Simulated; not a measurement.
Molecule: CH (charge +1, singlet). 
Coordinates optimised at B3LYP-D3(BJ)/def2-TZVP:
```xyz
2

C      0.0000     0.0000    -0.1625
H      0.0000     0.0000     0.9750
```
Charge +1, spin multiplicity 1.

Basis-set convergence of Hartree-Fock and MP2 correlation energies (hartree) with the program. Correlated levels leave the core frozen; radicals and triplets are spin-unrestricted; no spin-orbit term is included. No relativistic terms.

```tsv
basis	functions	E(HF)	E(corr, MP2)
def2-SVPD	28	-37.85902	-0.07073
def2-TZVPPD	54	-37.90804	-0.08411
def2-QZVPPD	96	-37.90954	-0.09035
```

**Question.** Extrapolate the correlation energy of the two largest sets (X = 3 and 4) as X^-3.

**Answer.** E(corr) = (64·(-0.09035) - 27·(-0.08411))/37 = -0.0949 Eh, an estimate of the basis-set limit. The largest set recovers 95.2 % of it.
